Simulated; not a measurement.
Input (RPA@PBE/cc-pV(T+d)Z): A basis named .json is the Basis Set Exchange file of that set.

Input:
```yaml
crystal:
  periodic: [false, false, false]
  atoms:
    - {symbol: C, position_ang: [-0.00768397, 0.00047609, 0.45577993]}
    - {symbol: H, position_ang: [-0.02591434, 0.00160561, 1.53712694]}
    - {symbol: Cl, position_ang: [0.01488659, 1.69164517, -0.08530085]}
    - {symbol: Cl, position_ang: [1.45955078, -0.85759891, -0.05828251]}
    - {symbol: Cl, position_ang: [-1.47020100, -0.83430874, -0.10769937]}
basis:
  gaussian:
    orbitals: cc-pV_T+d_Z.json
hamiltonian:
  xc: pbe
magnetization: {spin_polarized: false}
correlation: {method: rpa, electrons: outside_noble_gas}
```

Output:

```
WARN dft: RAYON_NUM_THREADS=4 ignored (pool sized by the plan → 4); use --threads N
Functional definition: PBE
integrals: 0.20 GiB planned
968 factors; integrals over basis functions are off by at most 1.2e-3 eV
mean field: 1.02 GiB planned
mean field evaluation 1: about -38604.5989 eV, gradient 2.9e1 eV
mean field evaluation 2: about -38604.5921 eV, gradient 2.9e1 eV
mean field evaluation 4: about -38606.4033 eV, gradient 7.5e0 eV
mean field evaluation 8: about -38606.5092 eV, gradient 1.2e-1 eV
mean field evaluation 16: about -38606.5092 eV, gradient 4.2e-6 eV
mean field -38606.50923401 eV, -1418.7630459180 hartree, gradient 4.2e-6 eV, S^2 0.000000; 0 other end points of the search recorded, 0 dependent functions left out
16 core orbitals not correlated
reference -38557.46795101 eV, -1416.9608120091 hartree; 13, 13 occupied and 132, 132 virtual orbitals, 968 factors
Total energy: -38590.12841898 eV, -1418.1610620688 hartree
```
